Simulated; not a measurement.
A nudged elastic band was laid between two geometries of BClH2 + ClH (6 atoms, charge 0, multiplicity 1).

The calculation used an electronic-structure code, RKS B3LYP-D4/cc-pVDZ.

```json
{
  "movable images": "9",
  "climbing image": "yes",
  "spring": "5.0 eV/Å²",
  "optimiser": "quadratic models (default)",
  "start path": "through a guess of the saddle point",
  "force threshold": "0.05 eV/Å",
  "iteration limit": "60",
  "end points": "relaxed"
}
```

Initial state:

```xyz
6
Properties=species:S:1:pos:R:3
B 0.035 0.373 -0.126
H 0.169 0.806 0.984
H 0.945 0.069 -0.844
Cl -1.601 0.297 -0.784
Cl 0.233 -2.372 1.170
H -0.756 -2.073 1.955
```

Final state:

```xyz
6
Properties=species:S:1:pos:R:3
B 0.024 -0.647 -0.629
H -0.411 0.355 2.398
H 1.029 -0.001 -0.571
Cl -1.487 0.133 -1.062
Cl 0.077 -2.370 -0.294
H -0.206 -0.370 2.512
```

**Question.** What changes between the two ends?

**Answer.** Bonds broken: B1–H2, Cl5–H6. Bonds formed: B1–Cl5, H2–H6. BClH2 + ClH becomes BCl2H + H2.

**Question.** Give the energies along the band, and the barrier.

**Answer.** It converged. The highest image is number 5 of 0 to 10, 0.69 eV above the first end and 1.36 eV above the last; the last end lies 0.67 eV below the first. A vibrational analysis at the climbing image gives one clearly imaginary mode, 863i cm⁻¹: a first-order saddle point. The orbitals stay closed-shell, which can raise the energy where a bond breaks towards radicals; this wasn't checked here.

```csv
image,path coordinate (Å),energy (eV),B1–H2 (Å),Cl5–H6 (Å),B1–Cl5 (Å)
0,0.00,0.00,1.20,1.30,3.04
1,0.48,0.01,1.20,1.30,3.04
2,0.97,0.02,1.20,1.30,3.06
3,1.45,0.07,1.21,1.30,2.96
4,1.94,0.29,1.22,1.33,2.56
5,2.42,0.69,1.30,1.55,2.15
6,2.90,0.16,1.56,1.99,1.88
7,3.38,-0.33,2.01,2.39,1.79
8,3.86,-0.58,2.45,2.80,1.76
9,4.33,-0.66,2.83,3.14,1.76
10,4.80,-0.67,3.22,3.46,1.76
```

**Question.** What is the geometry of the highest image?

**Answer.** 
```xyz
6
Properties=species:S:1:pos:R:3
B -0.089 -0.201 0.077
H -0.100 0.224 1.305
H 0.979 -0.021 -0.422
Cl -1.616 0.187 -0.742
Cl -0.043 -2.244 0.732
H -0.106 -0.845 1.405
```

**Question.** What are the harmonic wavenumbers there?

**Answer.** 863i, 201, 526, 683, 779, 886, 955, 1091, 1322, 1560, 2162, 2710 cm⁻¹.

Run time: 3.2 min on 1 thread of AMD EPYC 9R45 96-Core Processor (Zen 5) (shared host), peak memory 0.14 GiB.
